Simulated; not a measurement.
# C2H3NO2: shift of H7 from O4 to C3

How high is the barrier for the shift of H7 from O4 to C3? Relax the two ends, then run a nudged elastic band between them. SMILES of the start: N=C=C(O)O.

Program: an electronic-structure code. Level of theory: RKS PBE0/def2-SVPD. These are calculated values, not measurements.

### 1 Starting point

Bond lengths: N1–C2 1.151 Å, C2–C3 1.289 Å, C3–O4 1.422 Å, C3–O5 1.384 Å, N1–H6 1.082 Å, O4–H7 0.941 Å, O5–H8 0.942 Å. Angles: N1–C2–C3 176.0°, C2–N1–H6 109.0°, C2–C3–O4 121.0°, C2–C3–O5 121.7°, O4–C3–O5 117.0°, C3–O4–H7 103.8°, C3–O5–H8 105.6°.

Coordinates:

```xyz
8

N    -1.3539   -0.1770    1.4614
C    -0.5924   -0.0381    0.6101
C     0.2735    0.0296   -0.3421
O     1.0220    1.2169   -0.5680
O     0.6112   -1.0802   -1.0969
H    -1.5328    0.7798    1.9342
H     1.5798    0.9966   -1.2937
H     0.0847   -1.7848   -0.7608
```

### 2 End point A

File input.yaml:

```yaml
crystal:
  periodic: [false, false, false]
  atoms:
    - { symbol: "N", position_ang: [-1.3539, -0.177, 1.4614] }
    - { symbol: C, position_ang: [-0.5924, -0.0381, 0.6101] }
    - { symbol: C, position_ang: [0.2735, 0.0296, -0.3421] }
    - { symbol: O, position_ang: [1.022, 1.2169, -0.568] }
    - { symbol: O, position_ang: [0.6112, -1.0802, -1.0969] }
    - { symbol: H, position_ang: [-1.5328, 0.7798, 1.9342] }
    - { symbol: H, position_ang: [1.5798, 0.9966, -1.2937] }
    - { symbol: H, position_ang: [0.0847, -1.7848, -0.7608] }
basis:
  gaussian: { orbitals: def2-SVPD }
hamiltonian:
  xc: pbe0
relax:
  f_tol: 0.02
  max_steps: 50
```

Run with:

```
> dft run input.yaml --threads 2 --pin off --max-ram 3072MiB --backend cpu --events-out ev --progress --plain --runs-dir out
```

The log of the run, cut to the lines that bear on the results:

```text
Warning: RAYON_NUM_THREADS=2 ignored (pool sized by the plan → 2); use --threads N
[...]
Functional definition: PBE0
[...]
1075 factors; their error is unknown
[...]
mean field -7688.53380725 eV, -282.5484059411 hartree, gradient 1.8e-5 eV, S^2 0.000000; 2 other end points of the search recorded, 0 dependent functions left out
[...]
reference -7688.53384224 eV, -282.5484072269 hartree; 19, 19 occupied and 111, 111 virtual orbitals, 1075 factors
relax step   1: F+E_penalty+E_count = -7688.53380725 eV  Δ(F+E_penalty+E_count) = +0.000e0 eV  max|allowed force component| = 8.273e0 eV/Å  Δτ_max = 0.0000 Å  (57 SCF iters, accepted)
[...]
relax step   4: F+E_penalty+E_count = -7690.86729444 eV  Δ(F+E_penalty+E_count) = -3.455e-1 eV  max|allowed force component| = 9.157e-1 eV/Å  Δτ_max = 0.1998 Å  (39 SCF iters, accepted)
[...]
relax step   7: F+E_penalty+E_count = -7690.93746284 eV  Δ(F+E_penalty+E_count) = -2.767e-2 eV  max|allowed force component| = 1.854e-1 eV/Å  Δτ_max = 0.0605 Å  (34 SCF iters, accepted)
[...]
relax step  10: F+E_penalty+E_count = -7690.71153374 eV  Δ(F+E_penalty+E_count) = +2.515e-1 eV  max|allowed force component| = 3.369e0 eV/Å  Δτ_max = 0.1958 Å  (38 SCF iters, rejected (line search))
[...]
relax step  12: F+E_penalty+E_count = -7690.97607964 eV  Δ(F+E_penalty+E_count) = -1.302e-2 eV  max|allowed force component| = 1.660e-1 eV/Å  Δτ_max = 0.0489 Å  (33 SCF iters, accepted)
[...]
relax step  13: F+E_penalty+E_count = -7690.97921793 eV  Δ(F+E_penalty+E_count) = -3.138e-3 eV  max|allowed force component| = 2.121e-1 eV/Å  Δτ_max = 0.0508 Å  (33 SCF iters, accepted)
```

### 3 The output, continued: end point A relaxed

The log, continued:

```text
these checks for a lower state are left out or cut short: starts, cluster_reference, orbital_swaps, neighbouring_geometries, increment
1075 factors; their error is unknown
mean field evaluation 128: about -7690.9789 eV, gradient 1.0e-5 eV
mean field -7690.97885392 eV, -282.6382597490 hartree, gradient 1.0e-5 eV, S^2 0.000000; 0 other end points of the search recorded, 0 dependent functions left out
the calculation of the forces begins
reference -7690.97888964 eV, -282.6382610617 hartree; 19, 19 occupied and 111, 111 virtual orbitals, 1075 factors
relax step  14: F+E_penalty+E_count = -7690.97885392 eV  Δ(F+E_penalty+E_count) = +3.640e-4 eV  max|allowed force component| = 3.599e-1 eV/Å  Δτ_max = 0.0594 Å  (33 SCF iters, rejected (line search))
these checks for a lower state are left out or cut short: starts, cluster_reference, orbital_swaps, neighbouring_geometries, increment
1075 factors; their error is unknown
mean field -7690.98136978 eV, -282.6383522049 hartree, gradient 2.4e-5 eV, S^2 0.000000; 0 other end points of the search recorded, 0 dependent functions left out
the calculation of the forces begins
reference -7690.98140540 eV, -282.6383535139 hartree; 19, 19 occupied and 111, 111 virtual orbitals, 1075 factors
relax step  15: F+E_penalty+E_count = -7690.98136978 eV  Δ(F+E_penalty+E_count) = -2.152e-3 eV  max|allowed force component| = 7.260e-2 eV/Å  Δτ_max = 0.0289 Å  (34 SCF iters, accepted)
these checks for a lower state are left out or cut short: starts, cluster_reference, orbital_swaps, neighbouring_geometries, increment
1075 factors; their error is unknown
mean field -7690.98211440 eV, -282.6383795693 hartree, gradient 2.3e-5 eV, S^2 0.000000; 0 other end points of the search recorded, 0 dependent functions left out
the calculation of the forces begins
reference -7690.98215005 eV, -282.6383808794 hartree; 19, 19 occupied and 111, 111 virtual orbitals, 1075 factors
relax step  16: F+E_penalty+E_count = -7690.98211440 eV  Δ(F+E_penalty+E_count) = -7.446e-4 eV  max|allowed force component| = 5.321e-2 eV/Å  Δτ_max = 0.0180 Å  (33 SCF iters, accepted)
these checks for a lower state are left out or cut short: starts, cluster_reference, orbital_swaps, neighbouring_geometries, increment
1075 factors; their error is unknown
mean field -7690.98202435 eV, -282.6383762599 hartree, gradient 2.2e-5 eV, S^2 0.000000; 0 other end points of the search recorded, 0 dependent functions left out
the calculation of the forces begins
reference -7690.98206009 eV, -282.6383775734 hartree; 19, 19 occupied and 111, 111 virtual orbitals, 1075 factors
relax step  17: F+E_penalty+E_count = -7690.98202435 eV  Δ(F+E_penalty+E_count) = +9.005e-5 eV  max|allowed force component| = 1.795e-1 eV/Å  Δτ_max = 0.0279 Å  (33 SCF iters, rejected (line search))
these checks for a lower state are left out or cut short: starts, cluster_reference, orbital_swaps, neighbouring_geometries, increment
1075 factors; their error is unknown
mean field -7690.98278640 eV, -282.6384042650 hartree, gradient 2.3e-5 eV, S^2 0.000000; 0 other end points of the search recorded, 0 dependent functions left out
the calculation of the forces begins
reference -7690.98282209 eV, -282.6384055763 hartree; 19, 19 occupied and 111, 111 virtual orbitals, 1075 factors
relax step  18: F+E_penalty+E_count = -7690.98278640 eV  Δ(F+E_penalty+E_count) = -6.720e-4 eV  max|allowed force component| = 3.032e-2 eV/Å  Δτ_max = 0.0134 Å  (34 SCF iters, accepted)
these checks for a lower state are left out or cut short: starts, cluster_reference, orbital_swaps, neighbouring_geometries, increment
1075 factors; their error is unknown
mean field evaluation 160: about -7690.9823 eV, gradient 2.7e-1 eV
mean field -7690.98248965 eV, -282.6383933594 hartree, gradient 2.4e-5 eV, S^2 0.000000; 0 other end points of the search recorded, 0 dependent functions left out
the calculation of the forces begins
reference -7690.98252551 eV, -282.6383946772 hartree; 19, 19 occupied and 111, 111 virtual orbitals, 1075 factors
relax step  19: F+E_penalty+E_count = -7690.98248965 eV  Δ(F+E_penalty+E_count) = +2.968e-4 eV  max|allowed force component| = 1.187e-1 eV/Å  Δτ_max = 0.0563 Å  (33 SCF iters, rejected (line search))
these checks for a lower state are left out or cut short: starts, cluster_reference, orbital_swaps, neighbouring_geometries, increment
1075 factors; their error is unknown
mean field -7690.98282138 eV, -282.6384055503 hartree, gradient 2.3e-5 eV, S^2 0.000000; 0 other end points of the search recorded, 0 dependent functions left out
the calculation of the forces begins
reference -7690.98285715 eV, -282.6384068648 hartree; 19, 19 occupied and 111, 111 virtual orbitals, 1075 factors
relax step  20: F+E_penalty+E_count = -7690.98282138 eV  Δ(F+E_penalty+E_count) = -3.497e-5 eV  max|allowed force component| = 4.214e-2 eV/Å  Δτ_max = 0.0281 Å  (34 SCF iters, accepted)
these checks for a lower state are left out or cut short: starts, cluster_reference, orbital_swaps, neighbouring_geometries, increment
1075 factors; their error is unknown
mean field -7690.98311638 eV, -282.6384163912 hartree, gradient 2.3e-5 eV, S^2 0.000000; 0 other end points of the search recorded, 0 dependent functions left out
the calculation of the forces begins
reference -7690.98315217 eV, -282.6384177066 hartree; 19, 19 occupied and 111, 111 virtual orbitals, 1075 factors
relax step  21: F+E_penalty+E_count = -7690.98311638 eV  Δ(F+E_penalty+E_count) = -2.950e-4 eV  max|allowed force component| = 4.227e-2 eV/Å  Δτ_max = 0.0225 Å  (33 SCF iters, accepted)
these checks for a lower state are left out or cut short: starts, cluster_reference, orbital_swaps, neighbouring_geometries, increment
1075 factors; their error is unknown
mean field -7690.98329062 eV, -282.6384227945 hartree, gradient 2.3e-5 eV, S^2 0.000000; 0 other end points of the search recorded, 0 dependent functions left out
the calculation of the forces begins
reference -7690.98332640 eV, -282.6384241094 hartree; 19, 19 occupied and 111, 111 virtual orbitals, 1075 factors
relax step  22: F+E_penalty+E_count = -7690.98329062 eV  Δ(F+E_penalty+E_count) = -1.742e-4 eV  max|allowed force component| = 1.825e-2 eV/Å  Δτ_max = 0.0074 Å  (34 SCF iters, accepted)
1075 factors; their error is unknown
mean field evaluation 192: about -7690.9863 eV, gradient 1.6e0 eV
mean field -7690.98329062 eV, -282.6384227945 hartree, gradient 3.0e-5 eV, S^2 0.000000; 1 other end points of the search recorded, 0 dependent functions left out
the calculation of the forces begins
reference -7690.98332640 eV, -282.6384241094 hartree; 19, 19 occupied and 111, 111 virtual orbitals, 1075 factors
Total energy: -7690.98332640 eV, -282.6384241094 hartree
Atom 0 at    -1.039901     0.044353     1.791687 Å, force    -0.002556     0.001018     0.000327 eV/Å
Atom 1 at    -0.476951     0.120780     0.695425 Å, force    -0.009036    -0.000960     0.014611 eV/Å
Atom 2 at     0.262954     0.078328    -0.398970 Å, force    -0.007027    -0.018245    -0.014707 eV/Å
Atom 3 at     0.989693     1.143616    -0.804725 Å, force     0.000691     0.013035     0.002657 eV/Å
Atom 4 at     0.253065    -0.959762    -1.289070 Å, force     0.002171     0.012095     0.000475 eV/Å
Atom 5 at    -1.974426     0.467272     1.816540 Å, force     0.009131    -0.000826    -0.006036 eV/Å
Atom 6 at     1.875341     0.846459    -1.046516 Å, force     0.007740    -0.000706    -0.003613 eV/Å
Atom 7 at     0.202324    -1.798246    -0.820170 Å, force    -0.001114    -0.005410     0.006285 eV/Å
Dipole moment:     0.067620    -0.249887    -0.052108 e Å
```

Run time: 57 s. Hardware: 2 threads of Arm Neoverse V1, shared host; peak memory 0.27 GiB.

Step by step:

| step | energy from step 1 (eV) | largest force component (eV/Å) |
| --- | --- | --- |
| 1 | 0.0000 | 8.2733 |
| 2 | -1.2473 | 2.5943 |
| 3 | -1.9880 | 2.7724 |
| 4 | -2.3335 | 0.9157 |
| 5x | -2.2917 | 1.5903 |
| 6 | -2.3760 | 0.4791 |
| 7 | -2.4037 | 0.1854 |
| 8 | -2.4239 | 0.3709 |
| 9 | -2.4293 | 0.4947 |
| 10x | -2.1777 | 3.3694 |
| 11x | -2.4077 | 0.5488 |
| 12 | -2.4423 | 0.1660 |
| 13 | -2.4454 | 0.2121 |
| 14x | -2.4450 | 0.3599 |
| 15 | -2.4476 | 0.0726 |
| 16 | -2.4483 | 0.0532 |
| 17x | -2.4482 | 0.1795 |
| 18 | -2.4490 | 0.0303 |
| 19x | -2.4487 | 0.1187 |
| 20 | -2.4490 | 0.0421 |
| 21 | -2.4493 | 0.0423 |
| 22 | -2.4495 | 0.0182 |

Step 1 is the start. 6 steps were tried and not accepted (marked x).

After: Bond lengths: N1–C2 1.235 Å, C2–C3 1.322 Å, C3–O4 1.352 Å, C3–O5 1.367 Å, N1–H6 1.026 Å, O4–H7 0.965 Å, O5–H8 0.962 Å. Angles: N1–C2–C3 171.3°, C2–N1–H6 114.3°, C2–C3–O4 121.6°, C2–C3–O5 124.0°, O4–C3–O5 114.0°, C3–O4–H7 109.0°, C3–O5–H8 110.2°.

### 4 Relaxing end B

The second end starts from a geometry with the move made by hand.

input.yaml, as its differences from that of step 2:

```diff
@@ -9,3 +9,3 @@
     - { symbol: H, position_ang: [-1.5328, 0.7798, 1.9342] }
-    - { symbol: H, position_ang: [1.5798, 0.9966, -1.2937] }
+    - { symbol: H, position_ang: [-0.40869, 0.54307, -1.01964] }
     - { symbol: H, position_ang: [0.0847, -1.7848, -0.7608] }
```

Run with:

```
> dft run input.yaml --threads 2 --pin off --max-ram 3072MiB --backend cpu --events-out ev --progress --plain --runs-dir out
```

The log of the run, cut to the lines that bear on the results:

```text
Warning: RAYON_NUM_THREADS=2 ignored (pool sized by the plan → 2); use --threads N
[...]
[... 1 set-up line as earlier in the session ...]
[...]
1075 factors; their error is unknown
[...]
mean field -7686.51183113 eV, -282.4740996891 hartree, gradient 1.3e-5 eV, S^2 0.000000; 0 other end points of the search recorded, 0 dependent functions left out
[...]
reference -7686.51186430 eV, -282.4741009082 hartree; 19, 19 occupied and 111, 111 virtual orbitals, 1075 factors
[...]
relax step  25: F+E_penalty+E_count = -7691.47574294 eV  Δ(F+E_penalty+E_count) = -6.154e-3 eV  max|allowed force component| = 1.916e-1 eV/Å  Δτ_max = 0.0981 Å  (32 SCF iters, accepted)
[...]
relax step  32: F+E_penalty+E_count = -7691.53054622 eV  Δ(F+E_penalty+E_count) = -7.616e-3 eV  max|allowed force component| = 1.409e0 eV/Å  Δτ_max = 0.1925 Å  (38 SCF iters, accepted)
relax step  33: F+E_penalty+E_count = -7691.58834708 eV  Δ(F+E_penalty+E_count) = -5.780e-2 eV  max|allowed force component| = 3.668e-1 eV/Å  Δτ_max = 0.2000 Å  (38 SCF iters, accepted)
```

### 5 The log goes on: end point B relaxed

The log, continued:

```text
relax step  34: F+E_penalty+E_count = -7691.61381553 eV  Δ(F+E_penalty+E_count) = -2.547e-2 eV  max|allowed force component| = 1.074e-1 eV/Å  Δτ_max = 0.1645 Å  (37 SCF iters, accepted)
relax step  35: F+E_penalty+E_count = -7691.62819667 eV  Δ(F+E_penalty+E_count) = -1.438e-2 eV  max|allowed force component| = 1.412e0 eV/Å  Δτ_max = 0.1951 Å  (38 SCF iters, accepted)
relax step  36: F+E_penalty+E_count = -7691.63589929 eV  Δ(F+E_penalty+E_count) = -7.703e-3 eV  max|allowed force component| = 1.892e0 eV/Å  Δτ_max = 0.1944 Å  (36 SCF iters, accepted)
relax step  37: F+E_penalty+E_count = -7691.69234649 eV  Δ(F+E_penalty+E_count) = -5.645e-2 eV  max|allowed force component| = 5.720e-1 eV/Å  Δτ_max = 0.2000 Å  (36 SCF iters, accepted)
relax step  38: F+E_penalty+E_count = -7691.70897561 eV  Δ(F+E_penalty+E_count) = -1.663e-2 eV  max|allowed force component| = 1.034e0 eV/Å  Δτ_max = 0.1997 Å  (38 SCF iters, accepted)
relax step  39: F+E_penalty+E_count = -7691.70032123 eV  Δ(F+E_penalty+E_count) = +8.654e-3 eV  max|allowed force component| = 7.035e-1 eV/Å  Δτ_max = 0.0796 Å  (32 SCF iters, rejected (line search))
relax step  40: F+E_penalty+E_count = -7691.72426602 eV  Δ(F+E_penalty+E_count) = -1.529e-2 eV  max|allowed force component| = 2.011e-1 eV/Å  Δτ_max = 0.0388 Å  (32 SCF iters, accepted)
[...]
these checks for a lower state are left out or cut short: starts, cluster_reference, orbital_swaps, neighbouring_geometries, increment
1075 factors; their error is unknown
mean field evaluation 320: about -7691.7355 eV, gradient 3.2e-1 eV
mean field -7691.73581941 eV, -282.6660777177 hartree, gradient 1.0e-5 eV, S^2 0.000000; 0 other end points of the search recorded, 0 dependent functions left out
the calculation of the forces begins
reference -7691.73585994 eV, -282.6660792071 hartree; 19, 19 occupied and 111, 111 virtual orbitals, 1075 factors
relax step  41: F+E_penalty+E_count = -7691.73581941 eV  Δ(F+E_penalty+E_count) = -1.155e-2 eV  max|allowed force component| = 9.296e-2 eV/Å  Δτ_max = 0.0999 Å  (40 SCF iters, accepted)
these checks for a lower state are left out or cut short: starts, cluster_reference, orbital_swaps, neighbouring_geometries, increment
1075 factors; their error is unknown
mean field -7691.73786815 eV, -282.6661530075 hartree, gradient 2.7e-5 eV, S^2 0.000000; 0 other end points of the search recorded, 0 dependent functions left out
the calculation of the forces begins
reference -7691.73790858 eV, -282.6661544931 hartree; 19, 19 occupied and 111, 111 virtual orbitals, 1075 factors
relax step  42: F+E_penalty+E_count = -7691.73786815 eV  Δ(F+E_penalty+E_count) = -2.049e-3 eV  max|allowed force component| = 9.755e-1 eV/Å  Δτ_max = 0.1478 Å  (36 SCF iters, accepted)
these checks for a lower state are left out or cut short: starts, cluster_reference, orbital_swaps, neighbouring_geometries, increment
1075 factors; their error is unknown
mean field -7691.75059306 eV, -282.6666206393 hartree, gradient 1.2e-5 eV, S^2 0.000000; 0 other end points of the search recorded, 0 dependent functions left out
the calculation of the forces begins
reference -7691.75063364 eV, -282.6666221303 hartree; 19, 19 occupied and 111, 111 virtual orbitals, 1075 factors
relax step  43: F+E_penalty+E_count = -7691.75059306 eV  Δ(F+E_penalty+E_count) = -1.272e-2 eV  max|allowed force component| = 9.131e-2 eV/Å  Δτ_max = 0.1001 Å  (38 SCF iters, accepted)
these checks for a lower state are left out or cut short: starts, cluster_reference, orbital_swaps, neighbouring_geometries, increment
1075 factors; their error is unknown
mean field -7691.75227859 eV, -282.6666825813 hartree, gradient 1.5e-5 eV, S^2 0.000000; 0 other end points of the search recorded, 0 dependent functions left out
the calculation of the forces begins
reference -7691.75231915 eV, -282.6666840719 hartree; 19, 19 occupied and 111, 111 virtual orbitals, 1075 factors
relax step  44: F+E_penalty+E_count = -7691.75227859 eV  Δ(F+E_penalty+E_count) = -1.686e-3 eV  max|allowed force component| = 5.421e-2 eV/Å  Δτ_max = 0.0470 Å  (32 SCF iters, accepted)
these checks for a lower state are left out or cut short: starts, cluster_reference, orbital_swaps, neighbouring_geometries, increment
1075 factors; their error is unknown
mean field evaluation 352: about -7691.7526 eV, gradient 2.1e-1 eV
mean field -7691.75264954 eV, -282.6666962132 hartree, gradient 1.3e-5 eV, S^2 0.000000; 0 other end points of the search recorded, 0 dependent functions left out
the calculation of the forces begins
reference -7691.75269016 eV, -282.6666977060 hartree; 19, 19 occupied and 111, 111 virtual orbitals, 1075 factors
relax step  45: F+E_penalty+E_count = -7691.75264954 eV  Δ(F+E_penalty+E_count) = -3.709e-4 eV  max|allowed force component| = 6.741e-2 eV/Å  Δτ_max = 0.0398 Å  (32 SCF iters, accepted)
these checks for a lower state are left out or cut short: starts, cluster_reference, orbital_swaps, neighbouring_geometries, increment
1075 factors; their error is unknown
mean field -7691.75236215 eV, -282.6666856520 hartree, gradient 2.7e-5 eV, S^2 0.000000; 0 other end points of the search recorded, 0 dependent functions left out
the calculation of the forces begins
reference -7691.75240281 eV, -282.6666871462 hartree; 19, 19 occupied and 111, 111 virtual orbitals, 1075 factors
relax step  46: F+E_penalty+E_count = -7691.75236215 eV  Δ(F+E_penalty+E_count) = +2.874e-4 eV  max|allowed force component| = 1.014e-1 eV/Å  Δτ_max = 0.0162 Å  (32 SCF iters, rejected (line search))
these checks for a lower state are left out or cut short: starts, cluster_reference, orbital_swaps, neighbouring_geometries, increment
1075 factors; their error is unknown
mean field -7691.75281101 eV, -282.6667021474 hartree, gradient 2.7e-5 eV, S^2 0.000000; 0 other end points of the search recorded, 0 dependent functions left out
the calculation of the forces begins
reference -7691.75285164 eV, -282.6667036405 hartree; 19, 19 occupied and 111, 111 virtual orbitals, 1075 factors
relax step  47: F+E_penalty+E_count = -7691.75281101 eV  Δ(F+E_penalty+E_count) = -1.615e-4 eV  max|allowed force component| = 1.649e-2 eV/Å  Δτ_max = 0.0081 Å  (33 SCF iters, accepted)
1075 factors; their error is unknown
mean field evaluation 384: about -7691.7528 eV, gradient 7.8e-3 eV
mean field -7691.75281101 eV, -282.6667021474 hartree, gradient 2.8e-5 eV, S^2 0.000000; 1 other end points of the search recorded, 0 dependent functions left out
the calculation of the forces begins
reference -7691.75285164 eV, -282.6667036405 hartree; 19, 19 occupied and 111, 111 virtual orbitals, 1075 factors
Total energy: -7691.75285164 eV, -282.6667036405 hartree
Atom 0 at    -1.800445     0.385875     1.853607 Å, force    -0.011342     0.005070     0.011535 eV/Å
Atom 1 at    -2.715925     0.711461     2.505520 Å, force     0.016487    -0.005756    -0.011759 eV/Å
Atom 2 at     0.355907    -0.174009    -1.001112 Å, force     0.005746    -0.012871     0.010425 eV/Å
Atom 3 at     0.323734    -0.353237     0.190947 Å, force     0.003489     0.001963    -0.011353 eV/Å
Atom 4 at     1.354700    -0.537946    -1.782941 Å, force    -0.008749     0.006245     0.006751 eV/Å
Atom 5 at    -1.005784     0.105263     1.275003 Å, force    -0.005493     0.001210     0.000033 eV/Å
Atom 6 at    -0.446986     0.315104    -1.581364 Å, force     0.001089     0.003003    -0.005939 eV/Å
Atom 7 at     2.038407    -0.963240    -1.241400 Å, force    -0.001228     0.001135     0.000308 eV/Å
Dipole moment:     0.858645    -0.261998    -0.902802 e Å
```

Wall time 1.9 min (2 threads of Arm Neoverse V1, shared host); peak memory 0.27 GiB.

The steps of the relaxation, one in 2:

| step | energy from step 1 (eV) | largest force component (eV/Å) |
| --- | --- | --- |
| 1 | 0.0000 | 7.2572 |
| 3 | -2.2846 | 2.7889 |
| 5 | -3.0894 | 1.0145 |
| 7 | -3.6076 | 2.2700 |
| 9 | -4.4870 | 1.5294 |
| 11x | -3.5017 | 6.6518 |
| 13 | -4.8474 | 0.5924 |
| 15 | -4.9155 | 0.4781 |
| 17 | -4.9380 | 0.1345 |
| 19 | -4.9399 | 0.5498 |
| 21 | -4.9560 | 0.2096 |
| 23 | -4.9578 | 0.2214 |
| 25 | -4.9639 | 0.1916 |
| 27x | -4.9713 | 1.4891 |
| 29 | -4.9863 | 0.1710 |
| 31 | -5.0111 | 0.9413 |
| 33 | -5.0765 | 0.3668 |
| 35 | -5.1164 | 1.4121 |
| 37 | -5.1805 | 0.5720 |
| 39x | -5.1885 | 0.7035 |
| 41 | -5.2240 | 0.0930 |
| 43 | -5.2388 | 0.0913 |
| 45 | -5.2408 | 0.0674 |
| 47 | -5.2410 | 0.0165 |

Step 1 is the start. 5 steps were tried and not accepted (marked x).

After: Bond lengths: N1–C2 1.170 Å, C3–O4 1.206 Å, C3–O5 1.320 Å, N1–H6 1.022 Å, C3–H7 1.105 Å, O5–H8 0.970 Å. Angles: C2–N1–H6 179.4°, O4–C3–O5 124.4°, O4–C3–H7 124.4°, O5–C3–H7 111.2°, C3–O5–H8 108.9°.

Pairs that crossed the distance rule for bonds on the way: moved apart C2–C3.

[end of part 1 of 3]
